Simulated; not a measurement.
CuCl (zinc blende, space group No. 216), the unnamed program at the PBEsol level (PAW), all energies at zero smearing, with the estimated change up to a 700 eV cutoff added, with one set of potentials and settings (totals compare only within such a set). Cell of 2 atoms (1 Cu, 1 Cl): -7650.329 eV.

```csv
element,reference phase,E (eV/atom)
Cu,"Fm-3m, 1 atoms in the cell",-6588.7834
Cl,"Cmce, 4 atoms in the cell",-1060.8120
```

Formation energy per atom, worked out: (-7650.329 − 1×(-6588.7834) − 1×(-1060.8120))/2 = -0.367 eV/atom (-35 kJ per mol of atoms), at 0 K, without zero-point energy or fitted corrections.

Measured, for comparison: ΔH_f (eV/atom) -0.71 [room temperature; 298 K; as given in CRC Handbook of Chemistry and Physics, Standard Thermodynamic Properties of Chemical Substances] against -0.37. The calculation is for a static lattice.

Space group F-43m (zinc blende). The cell was relaxed with PBEsol under the symmetry of its start. No spin polarisation was allowed. The references are the lowest solids computed at this level, not always the standard phases (solids in place of the gases).

Potentials: the earlier of the program's two PAW sets. The files were generated under PBE; for other functionals the program regenerates the frozen cores, and for LDA and PBEsol the local potential too.
